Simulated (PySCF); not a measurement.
## Two probes of the same atoms: core binding energy and nuclear shielding

Compound: C4H10P (charge -1).
Z-matrix (Å and degrees, GFN2-xTB geometry), rows numbered from 1:
```
C 
C   1  1.5226
C   2  1.5293  1  110.93
C   2  1.5279  1  110.46  3  -123.21
P   4  1.8693  2  115.21  1   -61.69
H   1  1.0916  2  111.69  3   -66.22
H   1  1.0899  2  110.38  3    55.10
H   1  1.0885  2  107.57  3   173.30
H   2  1.0972  1  108.20  3   119.23
H   3  1.0914  2  110.87  1    58.30
H   3  1.0897  2  110.77  1   178.76
H   3  1.0898  2  110.09  1   -61.59
H   4  1.0954  2  109.77  1    57.60
H   4  1.0975  2  109.49  1   175.24
H   5  1.3627  4   93.27  2   -60.85
```

Binding energies: PySCF, delta-SCF UKS SCAN, pcX-2 on the ionised atom, pcseg-1 elsewhere, spin-free X2C. Shieldings: GIAO PBE0/pcSseg-1, non-relativistic, same geometry.

| atom | isotropic shielding (ppm) |
| --- | --- |
| C1 | 162.3 |
| C2 | 143.9 |
| C4 | 148.2 |

**Question.** What are the C 1s binding energies of these atoms?

**Answer.** 
```json
{"atom": "C4", "environment": "sp3 carbon bound to phosphorus", "C 1s (eV)": "284.94", "isotropic shielding (ppm)": "148.2"}
{"atom": "C1", "environment": "methyl carbon", "C 1s (eV)": "285.73", "isotropic shielding (ppm)": "162.3"}
{"atom": "C2", "environment": "sp3 CH carbon", "C 1s (eV)": "285.91", "isotropic shielding (ppm)": "143.9"}
```

**Question.** Among the listed atoms, is the one with the highest binding energy also the least shielded?

**Answer.** Yes: C2 has both (285.91 eV, 143.9 ppm).

By binding energy: C4 < C1 < C2. By shielding: C2 < C4 < C1.

Of atoms equivalent by bonding only the ionised one is listed; its partners' own values can differ in this conformer. The species carries charge -1, so core ionisation leaves a neutral species. The basis sets have no added diffuse functions. One conformer (not necessarily the lowest) at the GFN2-xTB geometry, without solvent, vibrations or thermal averaging.

Run times: of two timed runs behind this (inputs of 15 atoms), the shorter took 15 s of wall time and the longer 54 s, on one thread of Arm Neoverse V1. For example: PBE0/pcSseg-1 NMR shielding, 15 s. The hosts were shared with other jobs, which can slow a run.
